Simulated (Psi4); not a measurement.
**HF/STO-3G run of H3NO (hydroxylamine)**

Aim: the vertical ionisation energy of H3NO (hydroxylamine) at HF/STO-3G, from 2 runs. 

The calculation is run with Psi4 1.11.

### 1 The system as given

The species is H3NO (5 atoms), meant as a singlet with charge 0. As SMILES, `NO`. Geometry: relaxed at PBE0-D4/def2-TZVP. This is one conformer, not always the lowest.

Bond lengths: N1–O2 1.422 Å, N1–H3 1.016 Å, N1–H4 1.016 Å, O2–H5 0.960 Å. Angles: N1–O2–H5 102.8°, O2–N1–H3 104.5°, O2–N1–H4 104.5°, H3–N1–H4 106.0°.

### 2 The energy at HF/STO-3G

File job.in:

```
memory 2200 mb

molecule {
  0 1
  N     -0.165120    -0.361290    -0.321170
  O      0.364460     0.666040     0.508060
  H     -0.162690    -1.190020     0.266770
  H     -1.141650    -0.109840    -0.446210
  H      1.105010     0.995100    -0.007440
  units angstrom
  symmetry c1
}

set globals {
  puream        true
  e_convergence 1e-09
  d_convergence 1e-08
  scf_type      pk
}

E, wfn = energy("hf/STO-3G", return_wfn=True)
oeprop(wfn, "QUADRUPOLE", "DIPOLE", "WIBERG_LOWDIN_INDICES", title="HF")
print_variables()
```

Launch:

```sh
$ psi4 job.in job.out -n 1
```

job.out:

```text
[...]
  Running in c1 symmetry.
[...]
  Nuclear repulsion =   39.593666393662183
[...]
  Multiplicity = 1
[...]
  Nalpha       = 9
  Nbeta        = 9
[...]
    Number of basis functions: 13
[...]
   @RHF iter   1:  -129.22572012016255   -1.42446e+00   1.51972e-02 DIIS/ADIIS
[...]
   @RHF iter  10:  -129.25992824222848   -5.68434e-14   2.00261e-09 DIIS
[...]
    Orbital Energies [Eh]
    ---------------------
    Doubly Occupied:
       1A    -20.289944     2A    -15.363573     3A     -1.330551
       4A     -1.017385     5A     -0.623969     6A     -0.582775
       7A     -0.524360     8A     -0.382258     9A     -0.335618
[...]
  @RHF Final Energy:  -129.25992824222848
   => Energetics <=
    Nuclear Repulsion Energy =             39.5936663936621827
    One-Electron Energy =                -256.8063256619682306
    Two-Electron Energy =                  87.9527310260775721
    Total Energy =                       -129.2599282422284830
[...]
 Multipole Moments:
 ------------------------------------------------------------------------------------
     Multipole            Electronic (a.u.)      Nuclear  (a.u.)        Total (a.u.)
 ------------------------------------------------------------------------------------
 L = 1.  Multiply by 2.5417464519 to convert [e a0] to [Debye]
 Dipole X            :          0.3526373           -0.4672831           -0.1146459
 Dipole Y            :          0.6333922           -0.7320415           -0.0986493
 Dipole Z            :          0.4745703           -0.4650567            0.0095136
 Magnitude           :                                                    0.1515449
 L = 2.  Multiply by 1.3450342976 to convert [e a0^2] to [Debye ang]
 Quadrupole XX       :        -19.6616850           13.1146979           -6.5469871
 Quadrupole XY       :        -11.6146783           12.7387380            1.1240596
[...]
```

It took 2.1 s on 1 thread of Intel Xeon Platinum 8259CL at 2.50GHz (Skylake/Cascade Lake), shared host; peak memory 0.18 GiB.

### 3 The doublet cation

File h3no.xyz:

```xyz
5
H3NO
N     -0.165120    -0.361290    -0.321170
O      0.364460     0.666040     0.508060
H     -0.162690    -1.190020     0.266770
H     -1.141650    -0.109840    -0.446210
H      1.105010     0.995100    -0.007440
```

File job.py:

```python
import psi4

psi4.set_memory('2200 MB')
psi4.set_num_threads(1)
psi4.core.set_output_file('psi4.out', False)

with open('h3no.xyz') as f:
    atoms = ''.join(f.readlines()[2:])
geom = psi4.geometry('1 2\n' + atoms + 'symmetry c1\nno_reorient\nno_com')

psi4.set_options({
    'reference': 'uhf',
    'puream': True,
    'e_convergence': 1e-09,
    'd_convergence': 1e-08,
    'scf_type': 'pk',
    'maxiter': 100,
})

e_tot, wfn = psi4.energy('hf/STO-3G', molecule=geom, return_wfn=True)
psi4.oeprop(wfn, 'DIPOLE', 'MAYER_INDICES', 'QUADRUPOLE')
print('E =', round(e_tot, 9))
for k, v in sorted(psi4.core.scalar_variables().items()):
    print(f'{k:45s} {v:18.10f}')
```

Launch:

```sh
$ python job.py
```

psi4.out:

```text
[...]
  Running in c1 symmetry.
[...]
  Nuclear repulsion =   39.593666393662190
[...]
  Multiplicity = 2
[...]
  Nalpha       = 9
  Nbeta        = 8
[...]
    Number of basis functions: 13
[...]
   @UHF iter   1:  -128.90009066982850   -1.09883e+00   2.50641e-02 ADIIS/DIIS
[...]
   @UHF iter  18:  -128.98279040401320   -8.52651e-14   4.05414e-09 DIIS
[...]
   @S^2 Observed:                7.601843113E-01
[...]
    Orbital Energies [Eh]
    ---------------------
    Alpha Occupied:
       1A    -20.741427     2A    -15.934742     3A     -1.749408
       4A     -1.467975     5A     -1.061560     6A     -1.025944
       7A     -0.970504     8A     -0.827984     9A     -0.771593
    Alpha Virtual:
      10A      0.107540    11A      0.243684    12A      0.271426
      13A      0.313223
    Beta Occupied:
       1A    -20.738856     2A    -15.908894     3A     -1.710600
[...]
  @UHF Final Energy:  -128.98279040401320
   => Energetics <=
    Nuclear Repulsion Energy =             39.5936663936621898
    One-Electron Energy =                -249.2541118666681541
    Two-Electron Energy =                  80.6776550689927490
    Total Energy =                       -128.9827904040132012
  UHF NO Occupations:
  HONO-2 :    7  A 1.9990643
  HONO-1 :    8  A 1.9966036
  HONO-0 :    9  A 1.0000000
  LUNO+0 :   10  A 0.0033964
  LUNO+1 :   11  A 0.0009357
[...]
 Multipole Moments:
 ------------------------------------------------------------------------------------
     Multipole            Electronic (a.u.)      Nuclear  (a.u.)        Total (a.u.)
 ------------------------------------------------------------------------------------
 L = 1.  Multiply by 2.5417464519 to convert [e a0] to [Debye]
 Dipole X            :         -3.0431911            2.9489365           -0.0942545
 Dipole Y            :         -5.0409163            4.7139785           -0.3269378
 Dipole Z            :         -3.4437351            3.0791386           -0.3645964
 Magnitude           :                                                    0.4987011
 L = 2.  Multiply by 1.3450342976 to convert [e a0^2] to [Debye ang]
 Quadrupole XX       :        -18.1136531           13.5856908           -4.5279623
 Quadrupole XY       :        -11.5830955           13.4920242            1.9089287
[...]
```

Standard output:

```text
E = -128.982790404
CURRENT ENERGY                                   -128.9827904040
CURRENT REFERENCE ENERGY                         -128.9827904040
DD SOLVATION ENERGY                                 0.0000000000
HF KINETIC ENERGY                                 126.8778284584
HF POTENTIAL ENERGY                              -255.8606188624
HF TOTAL ENERGY                                  -128.9827904040
HF VIRIAL RATIO                                     2.0165904632
NUCLEAR REPULSION ENERGY                           39.5936663937
ONE-ELECTRON ENERGY                              -249.2541118667
PCM POLARIZATION ENERGY                             0.0000000000
PE ENERGY                                           0.0000000000
SCF ITERATION ENERGY                             -128.9827904040
SCF ITERATIONS                                     18.0000000000
SCF TOTAL ENERGY                                 -128.9827904040
TWO-ELECTRON ENERGY                                80.6776550690
```

Run time: 2 s. Hardware: 1 thread of Intel Xeon Platinum 8259CL at 2.50GHz (Skylake/Cascade Lake), shared host; peak memory 0.18 GiB.

### 4 Outcome

Level: HF/STO-3G.

| quantity | value |
| --- | --- |
| singlet H3NO: total energy | -129.25993 Eh |
| singlet H3NO: dipole moment | 0.39 D |
| singlet H3NO: HOMO energy | -9.13 eV |
| singlet H3NO: LUMO energy | 15.06 eV |
| singlet H3NO: HOMO–LUMO gap | 24.19 eV |
| doublet cation: total energy | -128.98279 Eh |
| doublet cation: HOMO energy (highest over α and β) | -20.79 eV |
| doublet cation: LUMO energy (lowest over α and β) | -5.78 eV |
| doublet cation: ⟨S²⟩ | 0.760 |
| vertical ionisation energy (to the doublet cation) | 7.541 eV |

In words: The vertical ionisation energy comes to 7.54 eV (174 kcal/mol). The negative HOMO energy of the first species, 9.13 eV, lies 1.59 eV above that difference. In a minimal basis such a difference can be off by several eV, whatever the method.
